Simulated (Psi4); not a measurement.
# C2H2ClF (1-chloro-2-fluoroethene) at TPSS/aug-cc-pVDZ

What is the vertical electron affinity of C2H2ClF (1-chloro-2-fluoroethene) at TPSS/aug-cc-pVDZ? 

Program for the calculation: Psi4 1.11.

10 further runs of the same task are left out: 6 that didn't finish, 4 set aside as unsound or not needed.

### 1 The structure to begin with

The species is C2H2ClF (6 atoms), meant as a singlet with charge 0. SMILES: `F/C=C/Cl`. The coordinates come from a GFN2-xTB relaxation.

Bond lengths: F1–C2 1.338 Å, C2–C3 1.322 Å, C3–Cl4 1.709 Å, C2–H5 1.079 Å, C3–H6 1.079 Å. Angles: F1–C2–C3 120.6°, C2–C3–Cl4 121.6°, F1–C2–H5 112.9°, C3–C2–H5 126.5°, C2–C3–H6 122.8°, Cl4–C3–H6 115.6°.

### 2 Energy and gradient at TPSS/aug-cc-pVDZ

File input.json:

```json
{
 "schema_name": "qcschema_input",
 "schema_version": 1,
 "molecule": {
  "schema_name": "qcschema_molecule",
  "schema_version": 2,
  "symbols": ["F", "C", "C", "Cl", "H", "H"],
  "geometry": [3.30099249, -0.30439708, 0.89595695, 1.16548859, -0.35271738, -0.45850425, -1.00163044, 0.35577874, 0.56170219, -3.75796606, 0.31488506, -1.12157135, 1.45198997, -1.00712954, -2.36896067, -1.15887455, 0.9935802, 2.49137713],
  "molecular_charge": 0,
  "molecular_multiplicity": 1,
  "fix_symmetry": "c1",
  "fix_com": true,
  "fix_orientation": true
 },
 "driver": "gradient",
 "model": {
  "method": "tpss",
  "basis": "aug-cc-pVDZ"
 },
 "keywords": {
  "reference": "rks",
  "puream": true,
  "e_convergence": 1e-09,
  "d_convergence": 1e-08,
  "scf_type": "pk",
  "dft_radial_points": 99,
  "dft_spherical_points": 590,
  "scf_properties": ["DIPOLE", "MAYER_INDICES", "QUADRUPOLE"]
 }
}
```

Command:

```
$ psi4 --qcschema input.json -n 1 --memory 1600MB
```

stdout:

```text
[...]
  Running in c1 symmetry.
[...]
  Nuclear repulsion =  140.911163431666012
[...]
  Multiplicity = 1
[...]
  Nalpha       = 20
  Nbeta        = 20
[...]
    Number of basis functions: 114
[...]
   @RKS iter   1:  -637.17823462375748    3.50864e-02   6.61770e-03 DIIS/ADIIS
[...]
   @RKS iter  12:  -637.49161217894209   -3.41061e-12   6.92926e-09 DIIS
[...]
    Orbital Energies [Eh]
    ---------------------
    Doubly Occupied:
       1A   -101.027642     2A    -24.465692     3A    -10.095900
       4A    -10.063253     5A     -9.265099     6A     -7.045759
       7A     -7.034247     8A     -7.033821     9A     -1.173731
      10A     -0.834893    11A     -0.706224    12A     -0.572199
      13A     -0.502171    14A     -0.467842    15A     -0.427514
      16A     -0.404354    17A     -0.349711    18A     -0.339348
      19A     -0.291633    20A     -0.229977
[...]
  @RKS Final Energy:  -637.49161217894209
   => Energetics <=
    Nuclear Repulsion Energy =            140.9111634316660115
    One-Electron Energy =               -1157.8004443945721960
    Two-Electron Energy =                 429.7280447193439841
    DFT Exchange-Correlation Energy =     -50.3303759353798554
    Empirical Dispersion Energy =           0.0000000000000000
    VV10 Nonlocal Energy =                  0.0000000000000000
    Total Energy =                       -637.4916121789420913
[...]
 Multipole Moments:
 ------------------------------------------------------------------------------------
     Multipole            Electronic (a.u.)      Nuclear  (a.u.)        Total (a.u.)
 ------------------------------------------------------------------------------------
 L = 1.  Multiply by 2.5417464519 to convert [e a0] to [Debye]
 Dipole X            :         32.9334315          -32.9002263            0.0332052
 Dipole Y            :         -2.6357281            2.6182911           -0.0174370
 Dipole Z            :         10.2250530          -10.2614963           -0.0364433
 Magnitude           :                                                    0.0522948
 L = 2.  Multiply by 1.3450342976 to convert [e a0^2] to [Debye ang]
 Quadrupole XX       :       -379.8179572          355.7692425          -24.0487148
 Quadrupole XY       :         36.1498746          -36.3783357           -0.2284611
[...]
  -Total Gradient:
     Atom            X                  Y                   Z
    ------   -----------------  -----------------  -----------------
       1       -0.016996250592    -0.000635677469    -0.011628045613
       2       -0.000659547307     0.003783196723     0.011704130422
       3        0.001130683791    -0.003230837144    -0.009614163836
       4        0.015615583211     0.000189630150     0.009387349066
       5       -0.000112833065     0.002633557843     0.008237468362
       6        0.001025484183    -0.002744493082    -0.008099588854
[...]
```

The result, in JSON:

```text
{
 "driver": "gradient",
 "model": {
  "method": "tpss",
  "basis": "aug-cc-pVDZ"
 },
 "success": true,
 "return_result": [-0.016996250591530204, -0.0006356774685836938, -0.011628045612928045, -0.0006595473072842362, 0.003783196723069076, 0.011704130422011141, 0.001130683791324319, -0.0032308371442384513, -0.009614163836267009, 0.015615583211352813, 0.0001896301502916642, 0.009387349066344614, -0.00011283306545022999, 0.00263355784275434, 0.008237468362302242, 0.0010254841826532464, -0.0027444930824861574, -0.008099588854078632],
 "properties": {
  "calcinfo_nbasis": 114,
  "calcinfo_nmo": 114,
  "calcinfo_nalpha": 20,
  "calcinfo_nbeta": 20,
  "calcinfo_natom": 6,
  "nuclear_repulsion_energy": 140.911163431666,
  "return_energy": -637.4916121789421,
  "return_gradient": [-0.016996250591530204, -0.0006356774685836938, -0.011628045612928045, -0.0006595473072842362, 0.003783196723069076, 0.011704130422011141, 0.001130683791324319, -0.0032308371442384513, -0.009614163836267009, 0.015615583211352813, 0.0001896301502916642, 0.009387349066344614, -0.00011283306545022999, 0.00263355784275434, 0.008237468362302242, 0.0010254841826532464, -0.0027444930824861574, -0.008099588854078632],
  "scf_one_electron_energy": -1157.8004443945722,
  "scf_two_electron_energy": 429.728044719344,
  "scf_xc_energy": -50.330375935379855,
  "scf_dipole_moment": [0.03320518717972476, -0.017436990203818503, -0.03644333112955955],
  "scf_total_energy": -637.4916121789421,
  "scf_total_gradient": [-0.016996250591530204, -0.0006356774685836938, -0.011628045612928045, -0.0006595473072842362, 0.003783196723069076, 0.011704130422011141, 0.001130683791324319, -0.0032308371442384513, -0.009614163836267009, 0.015615583211352813, 0.0001896301502916642, 0.009387349066344614, -0.00011283306545022999, 0.00263355784275434, 0.008237468362302242, 0.0010254841826532464, -0.0027444930824861574, -0.008099588854078632],
  "scf_iterations": 12
 }
}
```

Run time: 50 s. Hardware: 1 thread of Intel Xeon 6975P-C (Granite Rapids), shared host; peak memory 0.75 GiB.

### 3 The doublet anion: the energy at UTPSS/aug-cc-pVDZ

File c2h2clf.in:

```
memory 1.6 GB

molecule {
  -1 2
  F      1.746810    -0.161080     0.474120
  C      0.616750    -0.186650    -0.242630
  C     -0.530040     0.188270     0.297240
  Cl    -1.988630     0.166630    -0.593510
  H      0.768360    -0.532950    -1.253600
  H     -0.613250     0.525780     1.318380
  units angstrom
  symmetry c1
}

set {
  basis aug-cc-pVDZ
  reference uks
  puream true
  e_convergence 1e-09
  d_convergence 1e-08
  scf_type pk
  dft_radial_points 99
  dft_spherical_points 590
  maxiter 200
}

e_tot, wfn = energy('tpss', return_wfn=True)
oeprop(wfn, 'MULLIKEN_CHARGES', 'LOWDIN_CHARGES', 'QUADRUPOLE', title='TPSS')
```

Command:

```
$ psi4 c2h2clf.in c2h2clf.out -n 1
```

c2h2clf.out:

```text
[...]
  Running in c1 symmetry.
[...]
  Nuclear repulsion =  140.911163269358354
[...]
  Multiplicity = 2
[...]
  Nalpha       = 21
  Nbeta        = 20
[...]
    Number of basis functions: 114
[...]
   @UKS iter   1:  -636.79423407354113    4.19087e-01   9.17258e-03 DIIS/ADIIS
[...]
   @UKS iter  19:  -637.46579567448828   -3.18323e-11   6.50820e-09 DIIS
[...]
   @S^2 Observed:                7.501705095E-01
[...]
    Orbital Energies [Eh]
    ---------------------
    Alpha Occupied:
       1A   -100.904745     2A    -24.336814     3A     -9.965780
       4A     -9.933120     5A     -9.142186     6A     -6.922601
       7A     -6.911450     8A     -6.911064     9A     -1.044500
      10A     -0.710136    11A     -0.578472    12A     -0.442932
      13A     -0.373271    14A     -0.339962    15A     -0.298475
      16A     -0.278255    17A     -0.220358    18A     -0.215315
      19A     -0.168864    20A     -0.103109    21A      0.066268
    Alpha Virtual:
      22A      0.070899    23A      0.086444    24A      0.093259
      25A      0.126145    26A      0.145590    27A      0.146646
[...]
  @UKS Final Energy:  -637.46579567448828
   => Energetics <=
    Nuclear Repulsion Energy =            140.9111632693583545
    One-Electron Energy =               -1162.8285697326277841
    Two-Electron Energy =                 434.8578383093642401
    DFT Exchange-Correlation Energy =     -50.4062275205829593
    Empirical Dispersion Energy =           0.0000000000000000
    VV10 Nonlocal Energy =                  0.0000000000000000
    Total Energy =                       -637.4657956744882767
[...]
 Multipole Moments:
 ------------------------------------------------------------------------------------
     Multipole            Electronic (a.u.)      Nuclear  (a.u.)        Total (a.u.)
 ------------------------------------------------------------------------------------
 L = 1.  Multiply by 2.5417464519 to convert [e a0] to [Debye]
 Dipole X            :         -1.7659087            0.3251074           -1.4408013
 Dipole Y            :          0.0817415           -0.0078659            0.0738756
 Dipole Z            :         -0.7385247            0.1590115           -0.5795133
 Magnitude           :                                                    1.5547352
 L = 2.  Multiply by 1.3450342976 to convert [e a0^2] to [Debye ang]
 Quadrupole XX       :       -373.2248455          328.7112632          -44.5135823
 Quadrupole XY       :         35.3848792          -34.2248408            1.1600384
[...]
  Mulliken Charges: (a.u.)
   Center  Symbol    Alpha    Beta     Spin     Total
       1     F     4.81609  4.69245  0.12364 -0.50853
       2     C     0.01703  2.41825 -2.40122  3.56472
       3     C     3.27510  2.97013  0.30497 -0.24523
       4    CL     8.48170  8.60936 -0.12767 -0.09106
       5     H     1.96866  0.62063  1.34803 -1.58929
       6     H     2.44143  0.68918  1.75224 -2.13061
   Total alpha = 21.00000, Total beta = 20.00000, Total charge = -1.00000
  Lowdin Charges: (a.u.)
   Center  Symbol    Alpha    Beta     Spin     Total
[...]
```

Wall time 80 s (1 thread of Intel Xeon 6975P-C (Granite Rapids), shared host); peak memory 0.75 GiB.

### 4 Summary of results

Level: TPSS/aug-cc-pVDZ.

```
                                         quantity          value
                    singlet C2H2ClF: total energy  -637.49161 Eh
                   singlet C2H2ClF: dipole moment         0.13 D
                     singlet C2H2ClF: HOMO energy       -6.26 eV
                     singlet C2H2ClF: LUMO energy       -1.11 eV
                   singlet C2H2ClF: HOMO–LUMO gap        5.15 eV
        singlet C2H2ClF: largest force on an atom     1.059 eV/Å
                      doublet anion: total energy  -637.46580 Eh
doublet anion: HOMO energy (highest over α and β)        1.80 eV
 doublet anion: LUMO energy (lowest over α and β)        1.93 eV
                              doublet anion: ⟨S²⟩          0.750
vertical electron affinity (to the doublet anion)      -0.703 eV
```

The anion lies 0.70 eV (67.8 kJ/mol) above the neutral: the electron isn't bound at this level, and such a value depends on the basis. The largest force (singlet C2H2ClF) is 1.06 eV/Å: the shape isn't a stationary point for this species at this level. The HOMO (doublet anion) lies at positive energy, 1.80 eV, as semi-local functionals often give for anions; only total energies tell whether the electron is bound.
